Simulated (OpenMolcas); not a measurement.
# A workflow on AlSiH4Cl (SMILES [SiH3][AlH][Cl])

We compute the energy (HF/ANO-RCC-MB), then a single-point energy (CASSCF(2,2)/ANO-RCC-VDZP), then an energy scan (CASPT2(2,2)/ANO-RCC-VDZP), then an energy scan (SC-NEVPT2(2,2)/ANO-RCC-VDZP), then the energy along one coordinate (MC-PDFT[tPBE](2,2)/ANO-RCC-VDZP) of AlSiH4Cl. 

The calculation is run with OpenMolcas 26.06.

## Step 1: The structure to begin with

AlSiH4Cl: 7 atoms, total charge 0, spin state singlet. SMILES: `[SiH3][AlH][Cl]`. Geometry: relaxed at PBE0-D4/def2-TZVP.

Bond lengths: Si1–Al2 2.446 Å, Al2–Cl3 2.104 Å, Si1–H4 1.490 Å, Si1–H5 1.490 Å, Si1–H6 1.489 Å, Al2–H7 1.581 Å. Angles: Si1–Al2–Cl3 116.2°, Si1–Al2–H7 127.5°, Cl3–Al2–H7 116.3°, Al2–Si1–H4 110.2°, Al2–Si1–H5 110.2°, Al2–Si1–H6 112.2°, H4–Si1–H5 107.8°, H4–Si1–H6 108.2°, H5–Si1–H6 108.1°.

## Step 2: The energy at HF/ANO-RCC-MB (DKH2) (run 1)

coord.xyz reads:

```xyz
7

Si    -0.861200     0.582500    -0.311200
Al     1.094800    -0.612400     0.543100
Cl     1.783400    -2.223100    -0.622900
H     -2.012700    -0.351800    -0.455300
H     -0.567600     1.154700    -1.655100
H     -1.276600     1.696100     0.586300
H      1.901100    -0.314000     1.869500
```

step1.input reads:

```
* AlClH4Si Hartree-Fock
>>> EXPORT MOLCAS_PRINT=2

&gateway
  coord=coord.xyz
  basis=ANO-RCC-MB
  group=NoSym

&seward

&scf
  prorbitals=0

&localisation
  occupied
  freeze
  pipek-mezey

&localisation
  fileorb=$Project.LocOrb
  virtual
  pipek-mezey
```

Started as:

```
$ export MOLCAS_MEM=1860
$ pymolcas step1.input > step1.log
```

What it wrote:

```text
--- Start Module: gateway ---
[...]
--- Stop Module: gateway /rc=_RC_ALL_IS_WELL_ ---
[...]
      Basis functions           31
[...]
       Convergence after   8 Iterations
[...]
::    Total SCF energy                               -995.0589397640
[...]
      Total spin, S                                     0.0000000000
[...]
      Total electronic charge=   48.000000
      Total            charge=   -0.000000
[...]
      Dipole Moment (debye):
      Origin of the operator (angstrom)=    0.7007   -0.8064   -0.1648
                   X= -5.4241E-01               Y=  1.6054E+00               Z=  1.3339E+00           Total=  2.1566E+00
      Quadrupole Moment (debye*angstrom):
[...]
--- Start Module: localisation ---
[...]
--- Stop Module: localisation /rc=_RC_ALL_IS_WELL_ ---
--- Start Module: localisation ---
[...]
--- Stop Module: localisation /rc=_RC_ALL_IS_WELL_ ---
[...]
```

Wall time 4.8 s (1 thread of Intel Xeon Platinum 8259CL at 2.50GHz (Skylake/Cascade Lake), shared host); peak memory 0.41 GiB.

## Step 3: The energy at CASSCF(2,2)/ANO-RCC-VDZP (DKH2, RICD fitting) (run 2)

coord.xyz is that of step 2.

step2.input reads:

```
* AlClH4Si CASSCF
&GATEWAY
Coord
coord.xyz
Basis
ANO-RCC-MB
Group
NoSym
&SEWARD
&RASSCF
FileOrb
$CurrDir/step1.LocOrb
Alter
2
1 18 24
1 25 31
Spin
1
Nactel
2 0 0
Inactive
23
Ras2
2
OrbListing
Nothing
>>> COPY $Project.RunFile RUNFIL1
>>> COPY $Project.RasOrb INPORB
&GATEWAY
Coord
coord.xyz
Basis
ANO-RCC-VDZP
Group
NoSym
RICD
&SEWARD
>>> COPY $Project.RunFile RUNFIL2
&EXPBAS
&RASSCF
FileOrb
$Project.ExpOrb
Spin
1
Nactel
2 0 0
Inactive
23
Ras2
2
OrbListing
Nothing
OrbAppear
Compact
```

Started as:

```
$ export MOLCAS_MEM=1860
$ pymolcas step2.input > step2.log
```

What it wrote:

```text
--- Start Module: gateway ---
[...]
--- Stop Module: gateway /rc=_RC_ALL_IS_WELL_ ---
[...]
      Basis functions           31
[...]
      Number of active orbitals                  2
[...]
      Spin quantum number                      0.0
[...]
      Active orbitals                            2
[...]
      Number of CSFs                             3
[...]
      Number of root(s) required                 1
[...]
      Convergence after  8 iterations
[...]
      printout of CI-coefficients larger than  0.05 for root  1
      energy=    -995.073805
      conf/sym  11     Coeff  Weight
             1  20   0.99269 0.98544
             3  02  -0.12067 0.01456
      Natural orbitals and occupation numbers for root  1
      sym 1:   1.970875   0.029125
      ************************************************************************************************************************
      *                                                    Final results                                                     *
[...]
::    RASSCF root number  1 Total energy:   -995.07380533
[...]
      Basis functions           74
[...]
--- Start Module: expbas ---
[...]
--- Stop Module: expbas /rc=_RC_ALL_IS_WELL_ ---
--- Start Module: rasscf ---
[...]
      Convergence after 13 iterations
[...]
      Natural orbitals and occupation numbers for root  1
      sym 1:   1.977580   0.022420
      ************************************************************************************************************************
      *                                                    Final results                                                     *
[...]
::    RASSCF root number  1 Total energy:   -995.23722933
[...]
      Total electronic charge=   48.000000
      Total            charge=   -0.000000
[...]
      Dipole Moment (debye):
      Origin of the operator (angstrom)=    0.7007   -0.8064   -0.1648
                   X= -5.6396E-01               Y=  1.3218E+00               Z=  9.6008E-01           Total=  1.7283E+00
      Quadrupole Moment (debye*angstrom):
[...]
--- Stop Module: rasscf /rc=_RC_ALL_IS_WELL_ ---
[...]
```

It took 13 s on 1 thread of Intel Xeon Platinum 8259CL at 2.50GHz (Skylake/Cascade Lake), shared host; peak memory 0.41 GiB.

## Step 4: An energy scan at CASPT2(2,2)/ANO-RCC-VDZP (DKH2, RICD fitting, ipea shift 0.25 Eh, pt2 variant SS) (run 3)

step3.input reads:

```
* AlClH4Si CASPT2
>>> COPY $CurrDir/step2.RasOrb $Project.RasOrb
>>> ForEach K in (1, 2, 3, 4, 5, 6, 7, 8, 9)

&GATEWAY
  Coord
  $CurrDir/point$K.xyz
  Basis
  ANO-RCC-VDZP
  Group
  NoSym
  RICD

&SEWARD

&RASSCF
  FileOrb
  $Project.RasOrb
  Spin
  1
  Nactel
  2 0 0
  Inactive
  23
  Ras2
  2
  OrbListing
  Nothing
  OrbAppear
  Compact

&CASPT2
  Imaginary
  0.2
  Frozen
  15
>>> EndDo
```

Started as:

```
$ export MOLCAS_MEM=1860
$ pymolcas step3.input > step3.log
```

What it wrote:

```text
[...]
      Basis functions           74
[...]
      Number of active orbitals                  2
[...]
      Spin quantum number                      0.0
[...]
      Active orbitals                            2
[...]
      Number of CSFs                             3
[...]
      Number of root(s) required                 1
[...]
      Convergence after 11 iterations
[...]
      Natural orbitals and occupation numbers for root  1
      sym 1:   1.983258   0.016742
      ************************************************************************************************************************
      *                                                    Final results                                                     *
[...]
::    RASSCF root number  1 Total energy:   -995.22807495
[...]
::    CASPT2 Root  1     Total energy:   -995.52088512
[...]
      Convergence after 11 iterations
[...]
      Natural orbitals and occupation numbers for root  1
      sym 1:   1.977565   0.022435
      ************************************************************************************************************************
      *                                                    Final results                                                     *
[...]
      Convergence after 13 iterations
[...]
      Natural orbitals and occupation numbers for root  1
      sym 1:   1.805973   0.194027
      ************************************************************************************************************************
      *                                                    Final results                                                     *
[...]
      Convergence after 12 iterations
[...]
      Natural orbitals and occupation numbers for root  1
      sym 1:   1.617079   0.382921
      ************************************************************************************************************************
      *                                                    Final results                                                     *
[...]
      Convergence after 11 iterations
[...]
      Natural orbitals and occupation numbers for root  1
      sym 1:   1.341018   0.658982
      ************************************************************************************************************************
      *                                                    Final results                                                     *
[...]
::    RASSCF root number  1 Total energy:   -995.12088378
[...]
::    CASPT2 Root  1     Total energy:   -995.40557284
[...]
      Convergence after  9 iterations
[...]
::    RASSCF root number  1 Total energy:   -995.11692890
[...]
::    CASPT2 Root  1     Total energy:   -995.40101796
[...]
```

Run time: 80 s. Hardware: 1 thread of Intel Xeon Platinum 8259CL at 2.50GHz (Skylake/Cascade Lake), shared host; peak memory 0.085 GiB.

The scan, from its lowest point:

```
H7–Al2 (Å)  energy (kJ/mol)
     1.423             21.3
     1.581              0.0
     1.739             12.1
     1.976             59.3
     2.292            136.6
     2.687            220.8
     3.161            286.6
     3.794            324.1
     4.742            336.0
```

## Step 5: The energy along one coordinate at SC-NEVPT2(2,2)/ANO-RCC-VDZP (DKH2, RICD fitting, pt2 variant SC-NEVPT2) (run 4)

step4.inp reads:

```
>>> COPY $CurrDir/step2.RasOrb $Project.RasOrb
>>> ForEach K in (1, 2, 3, 4, 5, 6, 7, 8, 9)

&GATEWAY
 Coord = $CurrDir/point$K.xyz
 Basis = ANO-RCC-VDZP
 Group = NoSym
 RICD

&SEWARD

&RASSCF
 FileOrb = $Project.RasOrb
 Spin = 1
 Nactel = 2 0 0
 Inactive = 23
 Ras2 = 2
 OrbListing = Nothing
 OrbAppear = Compact

&CASPT2
 SC-NEVPT2
 Frozen = 15
>>> EndDo
```

Started as:

```
$ export MOLCAS_MEM=1860
$ pymolcas step4.inp > step4.log
```

What it wrote:

```text
[...]
      Basis functions           74
[...]
      Number of active orbitals                  2
[...]
      Spin quantum number                      0.0
[...]
      Active orbitals                            2
[...]
      Number of CSFs                             3
[...]
      Number of root(s) required                 1
[...]
      Convergence after 11 iterations
[...]
      printout of CI-coefficients larger than  0.05 for root  1
      energy=    -995.228075
      conf/sym  11     Coeff  Weight
             1  20   0.99581 0.99163
             3  02  -0.09149 0.00837
      Natural orbitals and occupation numbers for root  1
      sym 1:   1.983258   0.016742
      ************************************************************************************************************************
      *                                                    Final results                                                     *
[...]
::    RASSCF root number  1 Total energy:   -995.22807495
[...]
      E2 (Variational):          -0.2879049757
[...]
::    SC-NEVPT2 Root  1     Total energy:   -995.51595974
[...]
      Convergence after 11 iterations
[...]
      Natural orbitals and occupation numbers for root  1
      sym 1:   1.977565   0.022435
      ************************************************************************************************************************
      *                                                    Final results                                                     *
[...]
      Convergence after 13 iterations
[...]
      Natural orbitals and occupation numbers for root  1
      sym 1:   1.805973   0.194027
      ************************************************************************************************************************
      *                                                    Final results                                                     *
[...]
      Convergence after 12 iterations
[...]
      Natural orbitals and occupation numbers for root  1
      sym 1:   1.617079   0.382921
      ************************************************************************************************************************
      *                                                    Final results                                                     *
[...]
      Convergence after 11 iterations
[...]
::    RASSCF root number  1 Total energy:   -995.12088378
[...]
::    SC-NEVPT2 Root  1     Total energy:   -995.40445949
[...]
      Convergence after  9 iterations
[...]
::    RASSCF root number  1 Total energy:   -995.11692890
[...]
      E2 (Variational):          -0.2833337656
[...]
      Reference weight:           0.87991
[...]
::    SC-NEVPT2 Root  1     Total energy:   -995.40026267
[...]
```

Wall time 81 s (1 thread of Intel Xeon Platinum 8259CL at 2.50GHz (Skylake/Cascade Lake), shared host); peak memory 0.085 GiB.

The scan, from its lowest point:

```
H7–Al2 (Å)  energy (kJ/mol)
     1.423             22.3
     1.581              0.0
     1.739             11.1
     1.976             57.0
     2.292            132.8
     2.687            215.4
     3.161            279.3
     3.794            315.0
     4.742            326.0
```

## Step 6: The energy along one coordinate at MC-PDFT[tPBE](2,2)/ANO-RCC-VDZP (DKH2, RICD fitting) (run 5)

step5.inp reads:

```
* AlClH4Si MC-PDFT
>>> COPY $CurrDir/step2.RasOrb $Project.RasOrb
>>> ForEach K in (1, 2, 3, 4, 5, 6, 7, 8, 9)
&GATEWAY
Coord=$CurrDir/point$K.xyz
Basis=ANO-RCC-VDZP
Group=NoSym
RICD
&SEWARD
&RASSCF
FileOrb=$Project.RasOrb
Spin=1
Nactel=2 0 0
Inactive=23
Ras2=2
OrbListing=Nothing
OrbAppear=Compact
&MCPDFT
KSDFT=T:PBE
>>> EndDo
```

Started as:

```
$ export MOLCAS_MEM=1860
$ pymolcas step5.inp > step5.log
```

What it wrote:

```text
--- Start Module: gateway ---
[...]
      Basis functions           74
[...]
      Number of active orbitals                  2
[...]
      Spin quantum number                      0.0
[...]
      Active orbitals                            2
[...]
      Number of CSFs                             3
[...]
      Number of root(s) required                 1
[...]
      Convergence after 11 iterations
[...]
      printout of CI-coefficients larger than  0.05 for root  1
      energy=    -995.228075
      conf/sym  11     Coeff  Weight
             1  20   0.99581 0.99163
             3  02  -0.09149 0.00837
      Natural orbitals and occupation numbers for root  1
      sym 1:   1.983258   0.016742
      ************************************************************************************************************************
      *                                                    Final results                                                     *
[...]
::    RASSCF root number  1 Total energy:   -995.22807495
[...]
::    MCPDFT root number  1 Total energy:   -996.56663605
[...]
      Convergence after 11 iterations
[...]
      Natural orbitals and occupation numbers for root  1
      sym 1:   1.977565   0.022435
      ************************************************************************************************************************
      *                                                    Final results                                                     *
[...]
      Convergence after 13 iterations
[...]
      Natural orbitals and occupation numbers for root  1
      sym 1:   1.805973   0.194027
      ************************************************************************************************************************
      *                                                    Final results                                                     *
[...]
      Convergence after 12 iterations
[...]
      Natural orbitals and occupation numbers for root  1
      sym 1:   1.617079   0.382921
      ************************************************************************************************************************
      *                                                    Final results                                                     *
[...]
      Convergence after 11 iterations
[...]
::    RASSCF root number  1 Total energy:   -995.12088378
[...]
::    MCPDFT root number  1 Total energy:   -996.44802634
[...]
      Convergence after  9 iterations
[...]
::    RASSCF root number  1 Total energy:   -995.11692890
[...]
      Total electronic charge=   48.000000
      Total            charge=   -0.000000
[...]
::    MCPDFT root number  1 Total energy:   -996.44432389
[...]
```

It took 86 s on 1 thread of Intel Xeon Platinum 8259CL at 2.50GHz (Skylake/Cascade Lake), shared host; peak memory 0.085 GiB.

The scan, from its lowest point:

```
H7–Al2 (Å)  energy (kJ/mol)
     1.423             22.2
     1.581              0.0
     1.739             11.1
     1.976             57.1
     2.292            134.2
     2.687            221.2
     3.161            292.6
     3.794            333.6
     4.742            343.3
```

## Step 7: Summary of results

```
                                                         quantity          value
                               run 1, HF/ANO-RCC-MB: total energy  -995.05894 Eh
                              run 1, HF/ANO-RCC-MB: dipole moment         2.16 D
                                run 1, HF/ANO-RCC-MB: HOMO energy      -11.16 eV
                                run 1, HF/ANO-RCC-MB: LUMO energy        0.10 eV
                              run 1, HF/ANO-RCC-MB: HOMO–LUMO gap       11.26 eV
                    run 2, CASSCF(2,2)/ANO-RCC-VDZP: total energy  -995.23723 Eh
  run 2, CASSCF(2,2)/ANO-RCC-VDZP: dipole moment (CASSCF density)         1.73 D
       run 3, CASPT2(2,2)/ANO-RCC-VDZP: lowest energy of the scan  -995.52901 Eh
    run 4, SC-NEVPT2(2,2)/ANO-RCC-VDZP: lowest energy of the scan  -995.52444 Eh
run 5, MC-PDFT[tPBE](2,2)/ANO-RCC-VDZP: lowest energy of the scan  -996.57509 Eh
```

Mulliken charges (run 1, HF/ANO-RCC-MB) run from -0.47 on Cl3 to +0.76 on Al2.
